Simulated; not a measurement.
Input (PBE/def2-TZVPD):

Input:
```yaml
crystal:
  periodic: [false, false, false]
  atoms:
    - {symbol: Si, position_ang: [-0.04116040, 0.00557533, -0.09268216]}
    - {symbol: H, position_ang: [0.36192716, 1.44513905, 0.31573958]}
    - {symbol: H, position_ang: [-1.19203177, 0.18280433, 0.92992068]}
    - {symbol: H, position_ang: [1.48015456, -0.22183166, -0.28114553]}
    - {symbol: H, position_ang: [-0.07380436, -1.48416638, 0.33303557]}
basis:
  gaussian:
    orbitals: def2-TZVPD
hamiltonian:
  xc: {name: PBE}
magnetization: {spin_polarized: true, initial_magnetization: 2}
output: {forces: true}
```

Output:

```
WARN dft: RAYON_NUM_THREADS=1 ignored (pool sized by the plan → 1); use --threads N
Functional definition: PBE
integrals: 0.01 GiB planned
479 factors; their error is unknown
mean field: 0.18 GiB planned
mean field evaluation 1: about -7933.2822 eV, gradient 9.4e0 eV
mean field evaluation 2: about -7933.7362 eV, gradient 6.8e0 eV
mean field evaluation 4: about -7934.0829 eV, gradient 1.8e-1 eV
mean field evaluation 8: about -7934.0767 eV, gradient 2.1e-2 eV
mean field -7934.07670887 eV, -291.5719411404 hartree, gradient 6.8e-5 eV, S^2 2.003563; 0 other end points of the search recorded, 0 dependent functions left out
the calculation of the forces begins
reference -7934.07674955 eV, -291.5719426354 hartree; 10, 8 occupied and 69, 71 virtual orbitals, 479 factors
Total energy: -7934.07674955 eV, -291.5719426354 hartree
Atom 0 at    -0.041160     0.005575    -0.092682 Å, force    -0.009261     0.001254    -0.020854 eV/Å
Atom 1 at     0.361927     1.445139     0.315740 Å, force     0.023460     0.141836     0.004374 eV/Å
Atom 2 at    -1.192032     0.182804     0.929921 Å, force    -0.127357     0.019322     0.063983 eV/Å
Atom 3 at     1.480155    -0.221832    -0.281146 Å, force     0.131988    -0.019949    -0.053555 eV/Å
Atom 4 at    -0.073804    -1.484166     0.333036 Å, force    -0.018829    -0.142463     0.006053 eV/Å
Dipole moment:     0.004564    -0.000618     0.010277 e Å
```
